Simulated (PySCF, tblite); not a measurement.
# C₃H₆O: protonation, NMR shifts

Aim: compute the protonation, NMR shifts of C₃H₆O (`CCC=O`).

Programs: tblite 0.8.0 and PySCF 2.14.0, with routines of our own; each step states its level. All values are computed. Atoms count from 0.

## (1) The system as given

10 atoms, charge 0, multiplicity 1; geometry from: start built from the parent or by distance geometry.

## (2) Relaxing the molecule with GFN2-xTB

What the job is given:

```
{"job": {"kind": "relax", "xc": "GFN2-xTB", "basis": "xTB"}, "charge": 0, "multiplicity": 1}
C     -1.031200     0.498300    -0.095400
C      0.006800    -0.561900    -0.211100
C      1.382400    -0.110600     0.307700
O      1.596000     1.033700     0.720400
H     -2.009900     0.122000    -0.444800
H     -0.786900     1.380700    -0.694400
H     -1.181000     0.837700     0.935200
H     -0.260600    -1.432900     0.412900
H      0.143600    -0.896700    -1.229800
H      2.158400    -0.861000     0.254400
```

On the command line:

```bash
$ OMP_NUM_THREADS=1 python redox_run.py task.json out
```

The driver reads the jobs from task.json and runs them one after another.

Output:

```text
step      E/eV     max force
  0    -367.78390    3.066
  1    -367.83242    3.743
  2    -367.89803    0.581
  3    -367.90245    0.130
  4    -367.90369    0.105
  5    -367.90487    0.162
  6    -367.90531    0.099
  7    -367.90560    0.060
  8    -367.90580    0.062
  9    -367.90591    0.041
 10    -367.90596    0.019
 11    -367.90599    0.024
 12    -367.90602    0.023
 13    -367.90603    0.012
 14    -367.90604    0.009
```

Hardware: 1 thread of Arm Neoverse V2, shared host.

The steps of the relaxation:

```csv
step,energy from step 0 (eV),largest force (eV/Å)
0,0.0000,3.0656
1,-0.0485,3.7429
2,-0.1141,0.5812
3,-0.1185,0.1304
4,-0.1198,0.1045
5,-0.1210,0.1623
6,-0.1214,0.0990
7,-0.1217,0.0597
8,-0.1219,0.0620
9,-0.1220,0.0411
10,-0.1221,0.0188
11,-0.1221,0.0239
12,-0.1221,0.0233
13,-0.1221,0.0116
14,-0.1221,0.0088
```

Distances of close pairs at the start and the end, largest changes first:

```csv
bond,before (Å),after (Å),change (Å)
C2–O3,1.235,1.197,-0.038
C1–C2,1.538,1.501,-0.037
C0–C1,1.488,1.522,+0.034
C2–H9,1.081,1.110,+0.029
C0–H4,1.105,1.087,-0.019
C1–H8,1.081,1.094,+0.013
C1–H7,1.104,1.094,-0.011
C0–H6,1.095,1.087,-0.008
```

The next job starts from the end point, and lists it.

## (3) Harmonic vibrations with GFN2-xTB

What the job is given:

```
{"job": {"kind": "ir", "xc": "GFN2-xTB", "basis": "xTB"}, "charge": 0, "multiplicity": 1}
C     -1.055984     0.509048    -0.095819
C      0.022332    -0.561108    -0.187740
C      1.357745    -0.082583     0.301732
O      1.602452     1.013347     0.717328
H     -2.008724     0.125464    -0.450944
H     -0.779154     1.373053    -0.694224
H     -1.170011     0.836186     0.934339
H     -0.248420    -1.441565     0.401989
H      0.152198    -0.899482    -1.219777
H      2.145331    -0.863051     0.248061
```

Output:

```text
mode    cm-1     km/mol
  1     103.9      1.14
  2     206.1      0.35
  3     239.0      6.57
  4     650.6      8.60
  5     686.0      9.18
  6     883.0     11.71
  7     906.5     35.09
  8    1040.1      0.38
  9    1076.1      2.02
 10    1113.4     14.81
 11    1217.7      0.24
 12    1313.3     18.58
 13    1380.9     18.97
 14    1409.7      7.90
 15    1435.9     17.42
 16    1488.0      3.36
 17    1497.0      5.14
 18    1797.1    288.68
 19    2736.5    163.06
 20    2949.7     14.99
 21    2968.2     18.22
 22    3047.1     32.58
 23    3050.7     24.69
 24    3056.2     16.62
ZPE 216.840  H(298)-E 232.755  G(298)-E 144.787 kJ/mol  S 295.05 J/(mol K)
```

Which atoms move in the most intense modes:

```csv
cm⁻¹,km/mol,atoms
906,35.1,"C2 33 %, C1 20 %, C0 17 %, H4 14 %"
1313,18.6,"C1 38 %, H7 24 %, H8 23 %"
1381,19.0,H9 82 %
1797,288.7,"C2 60 %, O3 39 %"
2736,163.1,H9 94 %
2968,18.2,"H7 50 %, H8 45 %"
3047,32.6,H4 92 %
3051,24.7,"H5 46 %, H6 45 %"
```

## (4) Geometry optimisation at PBE0-D3(BJ)/def2-SVP

The job, as its differences from that of step 3:

```diff
@@ -1,2 +1,2 @@
-{"job": {"kind": "ir", "xc": "GFN2-xTB", "basis": "xTB"}, "charge": 0, "multiplicity": 1}
+{"job": {"xc": "PBE0", "basis": "def2-SVP", "d3": "d3bj", "grid": 1, "kind": "geom"}, "charge": 0, "multiplicity": 1}
 C     -1.055984     0.509048    -0.095819
```

Output:

```text
step   0  E = -192.78054565  max force = 0.018115
step   1  E = -192.78156141  max force = 0.003113
step   2  E = -192.78157611  max force = 0.000144
optimisation converged
```

Run time: 5 s. Hardware: 1 thread of Arm Neoverse V2, shared host.

Relaxation path:

```csv
step,energy from step 0 (eV),largest force component (eV/Å)
0,0.0000,0.9315
1,-0.0276,0.1601
2,-0.0280,0.0074
```

Distances of close pairs at the start and the end, largest changes first:

```csv
bond,before (Å),after (Å),change (Å)
C2–H9,1.110,1.123,+0.013
C0–H6,1.087,1.100,+0.013
C0–H5,1.087,1.100,+0.013
C1–H8,1.094,1.107,+0.013
C0–H4,1.087,1.100,+0.013
C1–H7,1.094,1.106,+0.012
C0–C1,1.522,1.515,-0.007
C2–O3,1.197,1.202,+0.004
```

The end geometry stands in the next job.

```csv
at the end point,value
"rotational constants (GHz, main isotopes)","16.798, 5.912, 4.622"
dipole moment (D),2.55
```

## (5) Harmonic vibrations (C₃H₆O): PBE0-D3(BJ)/def2-SVP

What the job is given:

```
{"job": {"xc": "PBE0", "basis": "def2-SVP", "d3": "d3bj", "grid": 2, "kind": "hessian"}, "charge": 0, "multiplicity": 1}
C     -1.057338     0.519398    -0.074847
C      0.009524    -0.551448    -0.173471
C      1.373430    -0.100382     0.266114
O      1.637405     1.007576     0.649285
H     -2.029332     0.144450    -0.426338
H     -0.787228     1.399217    -0.676816
H     -1.174497     0.863580     0.963153
H     -0.242066    -1.448097     0.423592
H      0.120605    -0.933807    -1.205980
H      2.169388    -0.890920     0.212192
```

Output:

```text
coarse grid: 8064 points
cycle   1  E = -192.6275270330  dE =  3.619e-01  |g| = 7.500e-01  |ddm| = 3.086e+00
cycle   2  E = -192.2287142058  dE =  3.988e-01  |g| = 1.591e+00  |ddm| = 3.331e+00
cycle   3  E = -192.7449432684  dE = -5.162e-01  |g| = 1.086e-01  |ddm| = 2.607e+00
cycle   4  E = -192.7472835131  dE = -2.340e-03  |g| = 5.817e-02  |ddm| = 1.546e-01
cycle   5  E = -192.7481024074  dE = -8.189e-04  |g| = 7.593e-03  |ddm| = 5.830e-02
cycle   6  E = -192.7481146267  dE = -1.222e-05  |g| = 2.291e-03  |ddm| = 8.076e-03
cycle   7  E = -192.7481157058  dE = -1.079e-06  |g| = 7.164e-04  |ddm| = 4.441e-03
final grid: 77064 points
cycle   8  E = -192.7815592968  dE = -4.284e-06  |g| = 1.047e-02  |ddm| = 2.221e-02
cycle   9  E = -192.7815034365  dE =  5.586e-05  |g| = 1.980e-02  |ddm| = 2.877e-02
cycle  10  E = -192.7815817739  dE = -7.834e-05  |g| = 1.819e-03  |ddm| = 2.049e-02
cycle  11  E = -192.7815825523  dE = -7.783e-07  |g| = 8.197e-05  |ddm| = 1.846e-03
cycle  12  E = -192.7815825537  dE = -1.411e-09  |g| = 3.957e-05  |ddm| = 1.867e-04
cycle  13  E = -192.7815825541  dE = -3.832e-10  |g| = 8.358e-06  |ddm| = 5.073e-05
cycle  14  E = -192.7815825541  dE = -1.751e-11  |g| = 1.262e-06  |ddm| = 9.573e-06
converged SCF energy = -192.7815825541

mode    cm-1
  1     139.9
  2     243.8
  3     257.0
  4     665.5
  5     684.5
  6     881.3
  7     903.2
  8    1005.7
  9    1122.4
 10    1139.5
 11    1264.8
 12    1362.1
 13    1395.6
 14    1408.2
 15    1432.7
 16    1463.6
 17    1471.9
 18    1887.1
 19    2898.3
 20    3041.6
 21    3070.8
 22    3081.4
 23    3168.0
 24    3169.4
ZPE 222.257  H(298)-E 237.754  G(298)-E 150.807 kJ/mol  S 291.62 J/(mol K)
```

Wall time 58 s (1 thread of Arm Neoverse V2, shared host); peak memory 1.3 GiB.

Zero-point energy 222.26 kJ/mol (xTB gave 216.84).

## (6) Single point (C₃H₆O): wB97X-D3(BJ)/def2-TZVP

Geometry: PBE0-D3(BJ)/def2-SVP.

The job, as its differences from that of step 5:

```diff
@@ -1,2 +1,2 @@
-{"job": {"xc": "PBE0", "basis": "def2-SVP", "d3": "d3bj", "grid": 2, "kind": "hessian"}, "charge": 0, "multiplicity": 1}
+{"job": {"kind": "sp", "xc": "wB97X", "basis": "def2-TZVP", "d3": "d3bj", "grid": 2}, "charge": 0, "multiplicity": 1}
 C     -1.057338     0.519398    -0.074847
```

Output:

```text
coarse grid: 8064 points
cycle   1  E = -193.1736821141  dE =  5.105e-01  |g| = 7.909e-01  |ddm| = 2.180e+00
cycle   2  E = -193.0558484768  dE =  1.178e-01  |g| = 1.193e+00  |ddm| = 2.059e+00
cycle   3  E = -193.3034013377  dE = -2.476e-01  |g| = 4.158e-02  |ddm| = 1.409e+00
cycle   4  E = -193.3038873687  dE = -4.860e-04  |g| = 2.158e-02  |ddm| = 7.291e-02
cycle   5  E = -193.3040107730  dE = -1.234e-04  |g| = 6.779e-03  |ddm| = 3.318e-02
cycle   6  E = -193.3040281742  dE = -1.740e-05  |g| = 1.790e-03  |ddm| = 1.787e-02
cycle   7  E = -193.3040301399  dE = -1.966e-06  |g| = 3.623e-04  |ddm| = 9.652e-03
final grid: 77064 points
cycle   8  E = -193.2969453543  dE = -3.162e-05  |g| = 4.681e-03  |ddm| = 2.670e-02
cycle   9  E = -193.2969435221  dE =  1.832e-06  |g| = 5.825e-03  |ddm| = 6.998e-03
cycle  10  E = -193.2969491351  dE = -5.613e-06  |g| = 4.338e-04  |ddm| = 4.284e-03
cycle  11  E = -193.2969491684  dE = -3.328e-08  |g| = 1.788e-04  |ddm| = 4.371e-04
cycle  12  E = -193.2969491765  dE = -8.118e-09  |g| = 1.618e-05  |ddm| = 1.721e-04
converged SCF energy = -193.2969491765
```

Run time: 5.6 s. Hardware: 1 thread of Arm Neoverse V2, shared host; peak memory 0.61 GiB.

Orbitals, density, ELF and potential are computed afterwards from the orbital file.

Frontier orbitals at wB97X/def2-TZVP, with the share of their density that lies nearest to each atom:

```csv
orbital,energy (eV),lies on
HOMO,-9.97,O3 62 %; H9 15 %; C1 11 %
LUMO,1.80,C2 43 %; O3 31 %; H9 11 %
```

ELF in a plane through or near 6 of the atoms.

Values, 10 rows by 14 columns:
```
0.00 0.00 0.00 0.00 0.00 0.00 0.00 0.00 0.00 0.00 0.00 0.00 0.00 0.00
0.00 0.00 0.00 0.00 0.05 0.07 0.03 0.00 0.00 0.00 0.00 0.00 0.00 0.00
0.00 0.00 0.00 0.34 0.77 0.82 0.73 0.09 0.01 0.01 0.00 0.00 0.00 0.00
0.00 0.00 0.00 0.21 0.86 0.70 0.85 0.04 0.27 0.30 0.05 0.00 0.00 0.00
0.00 0.00 0.08 0.37 0.49 0.10 0.36 0.26 0.41 0.47 0.25 0.05 0.00 0.00
0.00 0.00 0.85 1.00 0.99 0.48 0.86 0.67 0.49 0.80 0.98 0.80 0.01 0.00
0.00 0.00 0.43 0.97 0.62 0.09 0.54 0.49 0.27 0.87 1.00 0.87 0.00 0.00
0.00 0.00 0.00 0.02 0.00 0.04 0.28 0.28 0.03 0.02 0.23 0.01 0.00 0.00
0.00 0.00 0.00 0.00 0.00 0.00 0.01 0.01 0.00 0.00 0.00 0.00 0.00 0.00
0.00 0.00 0.00 0.00 0.00 0.00 0.00 0.00 0.00 0.00 0.00 0.00 0.00 0.00
```
The map spans 9.9 Å across and 8.3 Å up, centred on the molecule. Atoms in the plane (x, y in Å): C0 (1.2, 0.2), C1 (-0.2, -0.6), C2 (-1.4, 0.3), O3 (-1.3, 1.5), H4 (2.0, -0.5), H9 (-2.3, -0.2).

On the surface of density 0.002 e/bohr³ the electrostatic potential runs from -1.63 V near O3 to 1.07 V near H8.

## (7) Relaxing the molecule with GFN2-xTB

This step treats C3H7O+, `CCC=[OH+]`.

What the job is given:

```
{"job": {"kind": "relax", "xc": "GFN2-xTB", "basis": "xTB"}, "charge": 1, "multiplicity": 1}
C     -1.041100     0.513300    -0.080100
C     -0.001200    -0.542800    -0.196500
C      1.390900    -0.108000     0.269300
O      1.634900     1.022200     0.628700
H     -2.032600     0.140600    -0.415000
H     -0.798200     1.397500    -0.685600
H     -1.174100     0.869400     0.952100
H     -0.230600    -1.439100     0.428600
H      0.129600    -0.940600    -1.207200
H      2.160000    -0.893600     0.217500
H      1.459400     1.088000     1.613900
```

Output:

```text
step      E/eV     max force
  0    -367.86731    6.390
  1    -368.12382    3.242
  2    -368.23851    1.293
  3    -368.27412    0.837
  4    -368.30403    0.882
  5    -368.42599    1.893
  6    -368.52090    2.435
  7    -368.65813    2.467
  8    -368.88929    2.231
  9    -368.96974    1.501
 10    -369.05746    1.547
 11    -369.10817    0.791
 12    -369.17486    0.700
 13    -369.19396    0.555
 14    -369.22804    0.341
 15    -369.24077    0.313
 16    -369.25002    0.200
 17    -369.25522    0.223
 18    -369.26124    0.235
 19    -369.26780    0.244
 20    -369.27314    0.210
 21    -369.27659    0.190
 22    -369.27983    0.191
 23    -369.28407    0.199
 24    -369.28845    0.189
 25    -369.29222    0.183
 26    -369.29585    0.234
 27    -369.30027    0.267
 28    -369.30509    0.227
 29    -369.30889    0.154
 30    -369.31076    0.102
 31    -369.31165    0.080
 32    -369.31248    0.081
 33    -369.31337    0.105
 34    -369.31426    0.130
 35    -369.31504    0.112
 36    -369.31568    0.068
 37    -369.31621    0.073
 38    -369.31662    0.068
 39    -369.31702    0.064
 40    -369.31755    0.074
 41    -369.31831    0.077
 42    -369.31913    0.082
 43    -369.31976    0.058
 44    -369.32021    0.060
 45    -369.32066    0.061
 46    -369.32124    0.061
 47    -369.32189    0.077
 48    -369.32243    0.068
 49    -369.32288    0.055
 50    -369.32335    0.054
 51    -369.32380    0.042
 52    -369.32406    0.033
 53    -369.32415    0.020
 54    -369.32419    0.015
 55    -369.32422    0.010
```

Hardware: 1 thread of Arm Neoverse V2, shared host.

The steps of the relaxation: (not every step is listed)

```csv
step,energy from step 0 (eV),largest force (eV/Å)
0,0.0000,6.3902
1,-0.2565,3.2420
2,-0.3712,1.2927
3,-0.4068,0.8366
4,-0.4367,0.8818
5,-0.5587,1.8926
6,-0.6536,2.4351
7,-0.7908,2.4670
8,-1.0220,2.2311
12,-1.3076,0.7001
16,-1.3827,0.1998
20,-1.4058,0.2095
24,-1.4211,0.1886
28,-1.4378,0.2273
32,-1.4452,0.0811
36,-1.4484,0.0682
40,-1.4502,0.0744
44,-1.4529,0.0599
48,-1.4551,0.0676
50,-1.4560,0.0538
51,-1.4565,0.0425
52,-1.4567,0.0333
53,-1.4568,0.0205
54,-1.4569,0.0149
55,-1.4569,0.0097
```

Distances of close pairs at the start and the end, largest changes first:

```csv
bond,before (Å),after (Å),change (Å)
C1–C2,1.531,1.444,-0.087
C2–O3,1.211,1.251,+0.040
C0–C1,1.487,1.523,+0.036
C0–H4,1.111,1.086,-0.025
O3–H10,1.003,0.987,-0.015
C1–H7,1.117,1.102,-0.015
C0–H6,1.100,1.089,-0.011
C0–H5,1.099,1.089,-0.010
```

The next job starts from the end point, and lists it.

## (8) Infrared spectrum with GFN2-xTB

What the job is given:

```
{"job": {"kind": "ir", "xc": "GFN2-xTB", "basis": "xTB"}, "charge": 1, "multiplicity": 1}
C     -0.981178     0.538721     0.028136
C      0.058522    -0.554722    -0.178025
C      1.380313    -0.257114     0.321830
O      1.723941     0.801540     0.892388
H     -1.938949     0.210101    -0.364350
H     -0.713012     1.449674    -0.504710
H     -1.128892     0.760899     1.084029
H     -0.260011    -1.509647     0.269332
H      0.154271    -0.824953    -1.241787
H      2.180345    -0.994413     0.215551
H      1.021677     1.486827     1.003285
```

Output:

```text
mode    cm-1     km/mol
  1     194.4     14.55
  2     231.1     14.52
  3     246.6      4.94
  4     562.8      0.07
  5     600.1     24.08
  6     791.0    132.02
  7     940.4      6.78
  8     957.4    104.50
  9    1010.0      8.68
 10    1040.5      6.90
 11    1078.6     85.69
 12    1129.0    108.08
 13    1138.3      1.25
 14    1259.7    108.95
 15    1289.3    209.99
 16    1327.0     26.73
 17    1418.5     14.65
 18    1468.3      3.96
 19    1491.5     22.19
 20    1566.3    447.17
 21    2855.5     37.08
 22    2908.5     39.46
 23    2969.6     19.00
 24    3034.7      1.03
 25    3040.5      4.40
 26    3084.5      1.34
 27    3155.1    131.13
ZPE 243.975  H(298)-E 259.878  G(298)-E 172.495 kJ/mol  S 293.09 J/(mol K)
```

Hardware: 1 thread of Arm Neoverse V2, shared host.

Which atoms move in the most intense modes:

```csv
cm⁻¹,km/mol,atoms
791,132.0,"H10 20 %, C2 16 %, H8 13 %, H7 13 %"
957,104.5,"H10 35 %, H9 24 %, H8 15 %, H7 14 %"
1079,85.7,"H10 29 %, C0 15 %, C1 15 %, O3 10 %"
1129,108.1,"H10 29 %, C0 11 %, C1 10 %"
1260,109.0,"H9 32 %, C1 21 %, H7 19 %, H8 19 %"
1289,210.0,"H9 33 %, H8 22 %, H7 21 %"
1566,447.2,"C2 61 %, O3 29 %"
3155,131.1,H10 94 %
```

## (9) Optimising the geometry at PBE0-D3(BJ)/def2-SVP

This step treats C3H7O+, `CCC=[OH+]`.

The job, as its differences from that of step 8:

```diff
@@ -1,2 +1,2 @@
-{"job": {"kind": "ir", "xc": "GFN2-xTB", "basis": "xTB"}, "charge": 1, "multiplicity": 1}
+{"job": {"xc": "PBE0", "basis": "def2-SVP", "d3": "d3bj", "grid": 1, "kind": "geom"}, "charge": 1, "multiplicity": 1}
 C     -0.981178     0.538721     0.028136
```

Output:

```text
step   0  E = -193.09492005  max force = 0.014839
step   1  E = -193.09630533  max force = 0.004290
step   2  E = -193.09636965  max force = 0.000242
step   3  E = -193.09636558  max force = 0.000644
step   4  E = -193.09635590  max force = 0.001088
step   5  E = -193.09634307  max force = 0.001229
step   6  E = -193.09634803  max force = 0.000851
step   7  E = -193.09635182  max force = 0.000395
step   8  E = -193.09635349  max force = 0.000112
optimisation converged
```

Run time: 16 s. Hardware: 1 thread of Arm Neoverse V2, shared host.

Along the way:

```csv
step,energy from step 0 (eV),largest force component (eV/Å)
0,0.0000,0.7631
1,-0.0377,0.2206
2,-0.0394,0.0124
3,-0.0393,0.0331
4,-0.0391,0.0559
5,-0.0387,0.0632
6,-0.0389,0.0438
7,-0.0390,0.0203
8,-0.0390,0.0058
```

Close pairs (by a distance rule), those that changed most:

```csv
bond,before (Å),after (Å),change (Å)
C0–H5,1.089,1.102,+0.013
C0–H6,1.089,1.102,+0.013
C0–H4,1.086,1.098,+0.012
C1–H8,1.102,1.113,+0.011
C1–H7,1.102,1.112,+0.010
C2–H9,1.093,1.102,+0.008
C1–C2,1.444,1.451,+0.007
C0–C1,1.523,1.516,-0.007
```

The final coordinates are the input of the step that follows.

```csv
at the end point,value
"rotational constants (GHz, main isotopes)","15.780, 5.809, 4.482"
```

## (10) Harmonic vibrations (C3H7O+): PBE0-D3(BJ)/def2-SVP

What the job is given:

```
{"job": {"xc": "PBE0", "basis": "def2-SVP", "d3": "d3bj", "grid": 2, "kind": "hessian"}, "charge": 1, "multiplicity": 1}
C     -1.008812     0.506762     0.090215
C      0.045271    -0.561959    -0.121789
C      1.405241    -0.220171     0.253021
O      1.761803     0.892968     0.714004
H     -1.983865     0.139486    -0.256100
H     -0.799190     1.419850    -0.490784
H     -1.130911     0.761979     1.155193
H     -0.170975    -1.517172     0.404511
H      0.123425    -0.909010    -1.176387
H      2.234694    -0.937446     0.148547
H      1.021637     1.532260     0.809415
```

Output:

```text
coarse grid: 8688 points
cycle   1  E = -193.0033027468  dE =  7.005e-01  |g| = 5.266e-01  |ddm| = 3.134e+00
cycle   2  E = -192.9235837261  dE =  7.972e-02  |g| = 8.448e-01  |ddm| = 1.014e+00
cycle   3  E = -193.0618822607  dE = -1.383e-01  |g| = 1.071e-01  |ddm| = 6.180e-01
cycle   4  E = -193.0641090624  dE = -2.227e-03  |g| = 3.805e-02  |ddm| = 1.223e-01
cycle   5  E = -193.0644491884  dE = -3.401e-04  |g| = 5.330e-03  |ddm| = 3.809e-02
cycle   6  E = -193.0644554725  dE = -6.284e-06  |g| = 1.041e-03  |ddm| = 5.662e-03
final grid: 82440 points
cycle   7  E = -193.0963834524  dE = -1.307e-05  |g| = 8.951e-03  |ddm| = 2.211e-02
cycle   8  E = -193.0963596211  dE =  2.383e-05  |g| = 1.413e-02  |ddm| = 1.746e-02
cycle   9  E = -193.0964010174  dE = -4.140e-05  |g| = 1.553e-03  |ddm| = 1.079e-02
cycle  10  E = -193.0964015338  dE = -5.164e-07  |g| = 9.348e-05  |ddm| = 1.199e-03
cycle  11  E = -193.0964015354  dE = -1.570e-09  |g| = 5.495e-05  |ddm| = 1.417e-04
cycle  12  E = -193.0964015362  dE = -7.414e-10  |g| = 9.164e-06  |ddm| = 5.356e-05
cycle  13  E = -193.0964015362  dE = -2.058e-11  |g| = 1.337e-06  |ddm| = 1.114e-05
converged SCF energy = -193.0964015362

mode    cm-1
  1     147.2
  2     230.4
  3     241.3
  4     557.0
  5     638.5
  6     837.3
  7     904.4
  8    1005.8
  9    1013.3
 10    1103.1
 11    1128.8
 12    1218.6
 13    1242.4
 14    1314.1
 15    1376.4
 16    1411.3
 17    1452.2
 18    1474.6
 19    1475.6
 20    1686.1
 21    3009.1
 22    3034.1
 23    3059.1
 24    3153.0
 25    3186.0
 26    3189.1
 27    3623.0
ZPE 255.474  H(298)-E 271.431  G(298)-E 183.600 kJ/mol  S 294.59 J/(mol K)
```

It took 74 s on 1 thread of Arm Neoverse V2, shared host; peak memory 1.4 GiB.

Zero-point energy 255.47 kJ/mol (xTB gave 243.97).

## (11) Single point (C3H7O+): wB97X-D3(BJ)/def2-TZVP

Geometry: PBE0-D3(BJ)/def2-SVP.

The job, as its differences from that of step 10:

```diff
@@ -1,2 +1,2 @@
-{"job": {"xc": "PBE0", "basis": "def2-SVP", "d3": "d3bj", "grid": 2, "kind": "hessian"}, "charge": 1, "multiplicity": 1}
+{"job": {"kind": "sp", "xc": "wB97X", "basis": "def2-TZVP", "d3": "d3bj", "grid": 2}, "charge": 1, "multiplicity": 1}
 C     -1.008812     0.506762     0.090215
```

Output:

```text
coarse grid: 8688 points
cycle   1  E = -193.5397635779  dE =  9.078e-01  |g| = 5.806e-01  |ddm| = 2.201e+00
cycle   2  E = -193.5561637457  dE = -1.640e-02  |g| = 6.067e-01  |ddm| = 6.665e-01
cycle   3  E = -193.6192933972  dE = -6.313e-02  |g| = 8.214e-02  |ddm| = 2.859e-01
cycle   4  E = -193.6204081853  dE = -1.115e-03  |g| = 2.822e-02  |ddm| = 6.420e-02
cycle   5  E = -193.6205709913  dE = -1.628e-04  |g| = 4.017e-03  |ddm| = 3.325e-02
cycle   6  E = -193.6205764828  dE = -5.491e-06  |g| = 1.414e-03  |ddm| = 8.931e-03
final grid: 82440 points
cycle   7  E = -193.6115674423  dE = -3.844e-05  |g| = 4.183e-03  |ddm| = 2.947e-02
cycle   8  E = -193.6115676456  dE = -2.033e-07  |g| = 4.240e-03  |ddm| = 4.216e-03
cycle   9  E = -193.6115707044  dE = -3.059e-06  |g| = 4.965e-04  |ddm| = 2.007e-03
cycle  10  E = -193.6115707446  dE = -4.019e-08  |g| = 1.883e-04  |ddm| = 4.016e-04
cycle  11  E = -193.6115707536  dE = -9.054e-09  |g| = 2.310e-05  |ddm| = 1.375e-04
converged SCF energy = -193.6115707536
```

Wall time 4.2 s (1 thread of Arm Neoverse V2, shared host); peak memory 0.6 GiB.

## (12) Single point (C₃H₆O): wB97X-D3(BJ)/def2-TZVP in diethylether

Geometry: PBE0-D3(BJ)/def2-SVP.

What the job is given:

```
{"job": {"kind": "sp", "xc": "wB97X", "basis": "def2-TZVP", "d3": "d3bj", "grid": 2, "solvent": "diethylether"}, "charge": 0, "multiplicity": 1}
C     -1.057338     0.519398    -0.074847
C      0.009524    -0.551448    -0.173471
C      1.373430    -0.100382     0.266114
O      1.637405     1.007576     0.649285
H     -2.029332     0.144450    -0.426338
H     -0.787228     1.399217    -0.676816
H     -1.174497     0.863580     0.963153
H     -0.242066    -1.448097     0.423592
H      0.120605    -0.933807    -1.205980
H      2.169388    -0.890920     0.212192
```

Output:

```text
final grid: 77064 points
cycle   1  E = -193.3019896837  dE = -5.217e-04  |g| = 2.898e-02  |ddm| = 1.462e-01
cycle   2  E = -193.3019472112  dE =  4.247e-05  |g| = 3.571e-02  |ddm| = 4.353e-02
cycle   3  E = -193.3021578261  dE = -2.106e-04  |g| = 2.346e-03  |ddm| = 2.369e-02
cycle   4  E = -193.3021610320  dE = -3.206e-06  |g| = 7.174e-04  |ddm| = 8.550e-03
cycle   5  E = -193.3021612577  dE = -2.257e-07  |g| = 2.370e-04  |ddm| = 2.426e-03
cycle   6  E = -193.3021612777  dE = -1.993e-08  |g| = 5.754e-05  |ddm| = 7.590e-04
cycle   7  E = -193.3021612796  dE = -1.973e-09  |g| = 1.336e-05  |ddm| = 4.079e-04
converged SCF energy = -193.3021612796
```

Run time: 3.8 s. Hardware: 1 thread of Arm Neoverse V2, shared host; peak memory 0.62 GiB.

(Continued in part 2 of 2.)
